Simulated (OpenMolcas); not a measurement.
# A workflow on COF2 (SMILES O=C(F)F)

We compute a series of 17 runs (HF/STO-3G, CASSCF(4,4)/STO-3G, SC-NEVPT2(4,4)/STO-3G, MC-PDFT[trevPBE](4,4)/STO-3G, MC-PDFT[tPBE](4,4)/STO-3G, CASPT2[IPEA 0](3,4)/STO-3G, RASPT2(4,8)/STO-3G, CASPT2[IPEA 0](4,4)/STO-3G, and more) of CF2O. 

The calculation is run with OpenMolcas 26.06.

1 further run of the same task is left out (it didn't finish).

## 1. The structure to begin with

COF2: 4 atoms, total charge 0, spin state singlet. As SMILES, `O=C(F)F`. The coordinates come from a PBE0-D4/def2-TZVP relaxation.

Bond lengths: O1–C2 1.169 Å, C2–F3 1.309 Å, C2–F4 1.309 Å. Angles: O1–C2–F3 126.1°, O1–C2–F4 126.1°, F3–C2–F4 107.8°.

## 2. The energy at HF/STO-3G (run 1)

File mol.xyz:

```xyz
4

O     -1.242660    -0.157400     0.153910
C     -0.091830    -0.011630     0.011370
F      0.845490    -0.826670     0.424670
F      0.488990     0.995700    -0.589960
```

File step1.input:

```
* CF2O Hartree-Fock
>>> EXPORT MOLCAS_PRINT=2
&GATEWAY
Coord=mol.xyz
Basis=STO-3G
Group=NoSym
&SEWARD
&SCF
PrOrbitals=1 2
```

Command:

```
$ export MOLCAS_MEM=1860
$ pymolcas step1.input > step1.log
```

Log (excerpt; [...] marks lines left out):

```text
--- Start Module: gateway ---
[...]
--- Stop Module: gateway /rc=_RC_ALL_IS_WELL_ ---
--- Start Module: seward ---
[...]
      Basis functions           20
--- Stop Module: seward /rc=_RC_ALL_IS_WELL_ ---
--- Start Module: scf ---
[...]
       Convergence after  11 Iterations
[...]
::    Total SCF energy                               -307.3001651297
[...]
      Total spin, S                                     0.0000000000
[...]
      Total electronic charge=   32.000000
      Total            charge=   -0.000000
[...]
      Dipole Moment (debye):
      Origin of the operator (angstrom)=    0.0663    0.0084   -0.0082
                   X=  8.7750E-01               Y=  1.1116E-01               Z= -1.0869E-01           Total=  8.9117E-01
      Quadrupole Moment (debye*angstrom):
[...]
--- Stop Module: scf /rc=_RC_ALL_IS_WELL_ ---
[...]
```

Run time: 1.4 s. Hardware: 1 thread of Arm Neoverse V2, shared host; peak memory 0.37 GiB.

## 3. The vertical excitations at CASSCF(4,4)/STO-3G (3 states averaged) (run 2)

mol.xyz is that of step 2.

File step2.input:

```
&GATEWAY
 COORD
 mol.xyz
 BASIS
 STO-3G
 GROUP
 NoSym

&SEWARD

&RASSCF
 FILEORB
 $CurrDir/step1.ScfOrb
 SPIN
 1
 NACTEL
 4 0 0
 INACTIVE
 14
 RAS2
 4
 CIROOT
 3 3 1
 ORBLISTING
 NoCore
```

Command:

```
$ export MOLCAS_MEM=1860
$ pymolcas step2.input > step2.log
```

Log (excerpt; [...] marks lines left out):

```text
--- Start Module: gateway ---
[...]
--- Stop Module: gateway /rc=_RC_ALL_IS_WELL_ ---
--- Start Module: seward ---
[...]
      Basis functions           20
--- Stop Module: seward /rc=_RC_ALL_IS_WELL_ ---
--- Start Module: rasscf ---
[...]
      Number of active orbitals                  4
[...]
      Spin quantum number                      0.0
[...]
      Active orbitals                            4
[...]
      Number of CSFs                            20
[...]
      Number of root(s) required                 3
[...]
      Convergence after 19 iterations
[...]
      printout of CI-coefficients larger than  0.05 for root  1
      energy=    -307.350494
      conf/sym  1111     Coeff  Weight
             1  2200   0.91045 0.82892
             4  u2d0  -0.37942 0.14396
            10  udud   0.06767 0.00458
            12  0220  -0.11433 0.01307
            15  uudd  -0.08609 0.00741
[...]
      Natural orbitals and occupation numbers for root  1
      sym 1:   1.921586   1.985017   0.078919   0.014478
      Natural orbitals and occupation numbers for root  2
      sym 1:   1.999225   0.999537   1.000510   0.000728
      Natural orbitals and occupation numbers for root  3
      sym 1:   1.500993   1.761914   0.503878   0.233216
      ************************************************************************************************************************
      *                                                    Final results                                                     *
[...]
::    RASSCF root number  1 Total energy:   -307.35049446
::    RASSCF root number  2 Total energy:   -307.11281985
::    RASSCF root number  3 Total energy:   -306.89121657
[...]
      Total electronic charge=   32.000000
      Total            charge=   -0.000000
[...]
      Dipole Moment (debye):
      Origin of the operator (angstrom)=    0.0663    0.0084   -0.0082
                   X=  7.2074E-01               Y=  9.1335E-02               Z= -8.9294E-02           Total=  7.3197E-01
      Quadrupole Moment (debye*angstrom):
[...]
--- Stop Module: rasscf /rc=_RC_ALL_IS_WELL_ ---
[...]
```

Wall time 2.1 s (1 thread of Arm Neoverse V2, shared host); peak memory 0.37 GiB.

The roots found:

| excited state | energy (eV) |
| --- | --- |
| 1 | 6.467 |
| 2 | 12.498 |

Runs 3 to 9 aren't shown in full; the table further down has their settings and results.

## 4. The excited states at CASPT2[IPEA 0](4,4)/STO-3G (ipea shift 0 Eh, pt2 variant XMS, 3 states averaged, sigma2 shift 0.3) (run 10)

mol.xyz is that of step 3.

File step10.input:

```
>>> EXPORT MOLCAS_PRINT=2

&GATEWAY
 Coord=mol.xyz
 Basis=STO-3G
 Group=NoSym

&SEWARD

&RASSCF
 FileOrb=$CurrDir/step2.RasOrb
 Spin=1
 Nactel=4 0 0
 Inactive=14
 Ras2=4
 CIRoot=3 3 1
 OrbListing=NoCore

&CASPT2
 XMultistate=all
 IPEA=0
 Sig2=0.3

&RASSI
 NrOfJobIphs=1 all
 IphNames
 JOBMIX
 EJob
```

Command:

```
$ export MOLCAS_MEM=1860
$ pymolcas step10.input > step10.log
```

Log (excerpt; [...] marks lines left out):

```text
--- Start Module: gateway ---
[...]
      Basis functions           20
[...]
      Number of active orbitals                  4
[...]
      Spin quantum number                      0.0
[...]
      Active orbitals                            4
[...]
      Number of CSFs                            20
[...]
      Number of root(s) required                 3
[...]
      Convergence after  4 iterations
[...]
      printout of CI-coefficients larger than  0.05 for root  1
      energy=    -307.350495
      conf/sym  1111     Coeff  Weight
             1  2200   0.91045 0.82892
             4  u2d0  -0.37942 0.14396
            10  udud   0.06767 0.00458
            12  0220  -0.11433 0.01307
            15  uudd  -0.08609 0.00741
[...]
      Natural orbitals and occupation numbers for root  1
      sym 1:   1.921586   1.985017   0.078919   0.014478
      Natural orbitals and occupation numbers for root  2
      sym 1:   1.999225   0.999537   1.000510   0.000728
      Natural orbitals and occupation numbers for root  3
      sym 1:   1.500994   1.761914   0.503876   0.233215
      ************************************************************************************************************************
      *                                                    Final results                                                     *
[...]
::    RASSCF root number  1 Total energy:   -307.35049467
::    RASSCF root number  2 Total energy:   -307.11281967
[...]
      Total electronic charge=   32.000000
      Total            charge=   -0.000000
[...]
      Dipole Moment (debye):
      Origin of the operator (angstrom)=    0.0663    0.0084   -0.0082
                   X=  7.2074E-01               Y=  9.1326E-02               Z= -8.9289E-02           Total=  7.3197E-01
      Quadrupole Moment (debye*angstrom):
[...]
--- Start Module: caspt2 ---
[...]
::    XMS-CASPT2 Root  3     Total energy:   -307.04367262
[...]
::    RASSI State    1     Total energy:    -307.45043114961902
::    RASSI State    2     Total energy:    -307.20771739369115
::    RASSI State    3     Total energy:    -307.04367261904770
[...]
  SPIN-FREE ENERGIES:
  (Shifted by EMIN (a.u.) =       -307.4504311496)
 SF State       Relative EMIN(au)   Rel lowest level(eV)    D:o, cm**(-1)
     1             0.0000000000        0.0000000000              0.0000
     2             0.2427137559        6.6045777598          53269.5121
     3             0.4067585306       11.0684634842          89273.1786
[...]
```

Run time: 1.9 s. Hardware: 1 thread of Arm Neoverse V2, shared host; peak memory 0.37 GiB.

The roots found:

| excited state | energy (eV) | strength |
| --- | --- | --- |
| 1 | 6.605 | 0.0000 |
| 2 | 11.068 | 0.1057 |

Runs 11 to 16 aren't shown in full; the table further down has their settings and results.

(Continued in part 2 of 2.)
